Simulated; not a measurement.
Input file for the program: R-PBE0/def2-TZVPPD on C2H2 (SMILES C#C) with ghost functions. Files ending in .json are basis or fitting sets from the Basis Set Exchange.

Input:
```yaml
crystal:
  periodic: [false, false, false]
  atoms:
    - {symbol: C, position_ang: [0.25506446, -0.53644241, 3.39846812]}
    - {symbol: C, position_ang: [-0.23015274, 0.55913527, 3.39748424]}
    - {symbol: H, position_ang: [0.68601149, -1.50909023, 3.40737860]}
    - {symbol: H, position_ang: [-0.66090610, 1.53188440, 3.40465836]}
basis:
  gaussian:
    orbitals: def2-TZVPPD.json
    ghost_atoms:
      - {symbol: F, position_ang: [-0.03245971, -0.01161536, 0.34874149]}
      - {symbol: H, position_ang: [-0.01822541, -0.00444956, 1.28328892]}
hamiltonian:
  xc: {name: PBE0}
scf: {lower_state_search: off}
```

Q: What total energy does the run end on?

A: -77.2572 hartree.
